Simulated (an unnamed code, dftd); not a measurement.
System: C₃H₃, charge 0, doublet. C3H3 (SMILES C=C=[CH], doublet).
B3LYP-D3(BJ)/def2-TZVP minimum from the unnamed code:
```xyz
6

C     -0.0003    -0.0188     0.1135
C     -0.0037    -0.2179     1.3177
C      0.0034     0.2038    -1.2323
H     -0.0066    -0.3912     2.3654
H      0.9329     0.3302    -1.7707
H     -0.9230     0.2584    -1.7878
```
Charge 0, spin multiplicity 2.

Quantity: enthalpy of formation at 298 K (by atomisation, with harmonic B3LYP-D3(BJ) thermal terms and the atoms' measured values of the G2/97 table; no spin-orbit terms), in kcal/mol. Open shells are spin-unrestricted; no spin-orbit coupling. Cores are frozen in correlated methods. Rows without X2C or -DK are non-relativistic. CBS(X,Y): correlation extrapolated as X^-3, Hartree-Fock from the larger set (Q,5: extrapolated as (X+1)exp(-9√X)). A bracket is a step between two methods taken in the basis named. Functionals run without relativity, which enters their misses. Double hybrids freeze cores in their MP2 part. 'core' is core correlation in cc-pwCVTZ, 'X2C' scalar relativity in cc-pVTZ-DK, both at CCSD(T). Where a partner has so few electrons that a lower coupled-cluster level is exact, that level stands in. The UHF reference of C3H3 ([CH]=C=C, doublet) is spin-contaminated (<S^2> up to 0.21 over the pure value in the sets run).

```
level                                                                            program  enthalpy of formation at 298 K (kcal/mol)  difference against the last row
------------------------------------------------------------------------  --------------  -----------------------------------------  -------------------------------
HF/cc-pVDZ                                                                       unnamed                                      248.6                            164.7
r2SCAN-D3(BJ)/def2-TZVPD                                                 unnamed + dftd3                                       76.9                             -7.0
B3LYP/def2-TZVPD                                                                 unnamed                                       82.7                             -1.2
PBE0/def2-TZVPD                                                                  unnamed                                       76.5                             -7.4
B2GP-PLYP/def2-TZVPD                                                             unnamed                                       90.8                              6.9
MP2/CBS(aug-cc-pVTZ,aug-cc-pVQZ)                                                 unnamed                                       81.8                             -2.1
MP2/CBS(cc-pVQZ,cc-pV5Z)                                                         unnamed                                       81.8                             -2.1
CCSD/cc-pV5Z                                                                     unnamed                                      101.6                             17.7
CCSD(T)/cc-pVDZ                                                                  unnamed                                      135.0                             51.1
CCSD(T)/cc-pVTZ                                                                  unnamed                                      102.4                             18.5
CCSD(T)/CBS(cc-pVTZ,cc-pVQZ)                                                     unnamed                                       87.2                              3.3
CCSDT(Q)/aug-cc-pVDZ                                                             unnamed                                      132.2                             48.3
CCSD(T)/CBS(cc-pVQZ,cc-pV5Z) + [CCSDT(Q) - CCSD(T)]/cc-pVDZ + core + X2C         unnamed                                       83.9                              0.0
```
